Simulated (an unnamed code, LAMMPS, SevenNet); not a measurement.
# Ge (P6₃/mmc, No. 194; start mp-1091415; another form than the element's usual one): properties by level of theory

| level (code) | lattice parameter a (Å) | c axis length (Å) |
|---|---|---|
| SevenNet-l3i5 (SevenNet) | 4.064 | 13.339 |
| SNAP Ge_Zuo_JPCA2020.quadratic.snap (LAMMPS) | 4.083 | 13.232 |
| SNAP Ge_Zuo_JPCA2020.snap (LAMMPS) | 4.120 | 13.653 |
| PBEsol (unnamed code) | 4.004 | 13.145 |
| PBE-D3(BJ) (unnamed code) | 4.021 | 13.204 |

Caveats: the relaxation could not lower the start's symmetry, so the cell can be a saddle point above a distorted one (SevenNet-l3i5, SNAP Ge_Zuo_JPCA2020.quadratic.snap, SNAP Ge_Zuo_JPCA2020.snap, PBEsol, PBE-D3(BJ)). The unnamed code's density-functional and Hartree–Fock values are scalar-relativistic unless marked +SOC, with PAW data made under PBE.

Static lattice: no zero-point or thermal effects.

A start named mp-… is a Materials Project structure, which can be a computed phase never made.

The unnamed code is a first-principles code.
